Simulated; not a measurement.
Input for the program: R-CCSD(T)/aug-cc-pVDZ on C2H6O (SMILES COC).

Input:
```yaml
crystal:
  periodic: [false, false, false]
  atoms:
    - {symbol: C, position_ang: [-0.47449560, 1.37139666, 4.35976629]}
    - {symbol: O, position_ang: [-0.75177258, 0.04871951, 3.94407773]}
    - {symbol: C, position_ang: [0.10617014, -0.90125267, 4.54460215]}
    - {symbol: H, position_ang: [0.54919856, 1.66521898, 4.09663056]}
    - {symbol: H, position_ang: [-0.60414572, 1.48006353, 5.44331335]}
    - {symbol: H, position_ang: [-1.17693377, 2.02691656, 3.84799567]}
    - {symbol: H, position_ang: [1.15547940, -0.70743449, 4.28981490]}
    - {symbol: H, position_ang: [-0.17820182, -1.88133170, 4.16563383]}
    - {symbol: H, position_ang: [0.00191995, -0.89289953, 5.63627442]}
basis:
  gaussian:
    orbitals: aug-cc-pVDZ
magnetization: {spin_polarized: false}
correlation: {method: ccsd_t, electrons: outside_noble_gas}
scf: {lower_state_search: off}
```

Q: Give the final energy of this run.

A: -154.6447 hartree (reference determinant -154.0866, T1 diagnostic 0.011).

Q: How many basis functions does it have, and what does it roughly cost on one machine?

A: 123 functions; about 18 core-seconds (a rough figure).
